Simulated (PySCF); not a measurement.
Work out the structure from these simulated measurements.

Formula: C3H6N2.

| Quantity | Value |
| --- | --- |
| UV, first state | lowest singlet excitation: 5.96 eV (208 nm, f = 0.000) [TDDFT PBE0/def2-SVPD] |
| Polarisability | 50.7 au [PBE0/def2-SVPD] |
| Couplings | largest of the computed one-bond spin–spin couplings (means over like bonds): 13C–1H +144.3 (×6), 15N–13C -32.4, 15N–13C -16.4, 15N–13C -12.5 (×2) Hz [B3LYP/pcJ-1, spin–dipole term left out for some pairs] |
| XPS | C1s 292.5 (×2), C1s 292.5, N1s 404.3, N1s 406.8 eV [ΔSCF SCAN, pcX-2 on the ionised atom, pcseg-1 elsewhere, spin-free X2C] |
| Rotational structure | rotational constants A, B, C: 8.978, 4.217, 2.997 GHz [PBE0-D3(BJ)/def2-SVP] |
| 13C NMR | chemical shifts (computed TMS as zero) by class: 122.3 (1 C), 40.4 (2 C) ppm [GIAO PBE0/pcSseg-1] |

The electronic properties come from PySCF, for the isolated species, density fitting. Levels stand in brackets. Geometry: PBE0-D3(BJ)/def2-SVP; no solvent, vibrations or thermal averaging. NMR classes are plain means over equivalent atoms (diastereotopic ones count apart unless rotation or inversion swaps them), as if these changed places fast.

Problem. Propose a structure and show how it fits.

Solution. Numbering: `[CH3:1][N:2]([CH3:3])[C:4]#[N:5]`. Its formula, C3H6N2, gives 2 degrees of unsaturation: 0 rings and 2 π bonds in the structure found. 3 carbons fall into 2 classes; from least to most shielded: cyano carbon [C4] (122.3 ppm), N-methyl carbon [C1/C3] (40.4 ppm, 2 C). The couplings run between: +144.3 Hz, N-methyl carbon [C1] and its hydrogen (with 5 like pairs); -32.4 Hz, nitrogen bonded to 3 C [N2] and cyano carbon [C4]; -16.4 Hz, cyano nitrogen [N5] and cyano carbon [C4]; -12.5 Hz, nitrogen bonded to 3 C [N2] and N-methyl carbon [C1] (with 1 like pair). The core levels belong to: C1s 292.5 eV, N-methyl carbon [C1/C3]; C1s 292.5 eV, cyano carbon [C4]; N1s 404.3 eV, cyano nitrogen [N5]; N1s 406.8 eV, nitrogen bonded to 3 C [N2]. The optimised geometry has point group Cs and is an asymmetric top. Structure: `CN(C)C#N`. Computed isomers that give other values at the same levels: `C=N/C=N/C` (rotational constant A: 21.581 GHz; this holds for the one conformer computed); `[H]/N=C\CN=C` (rotational constant A: 13.978 GHz; this holds for the one conformer computed); `NC[C@H]1C=N1` (13C chemical shifts (computed TMS as zero) by class: 178.6 (1 C), 51.9 (1 C), 32.8 (1 C) ppm). The assignments are read from this structure; whether some other isomer fits the data as well wasn't checked.

Cost: 8 timed runs behind this (inputs of 11 atoms) took 6 to 31 s of wall time each (median 23 s), on one thread of Arm Neoverse V1 or Arm Neoverse V2 (where recorded). For example: PBE0/pcSseg-1 NMR shielding (2 runs), 6 to 9.6 s each; B3LYP/pcJ-1 indirect spin-spin coupling, 19 s; TDDFT PBE0/def2-SVPD, 27 s; PBE0-D3(BJ)/def2-SVP geometry optimisation (3 runs), 21 to 31 s each. Each time covers all that its run computed. Some hosts were shared with other jobs, which can slow a run.
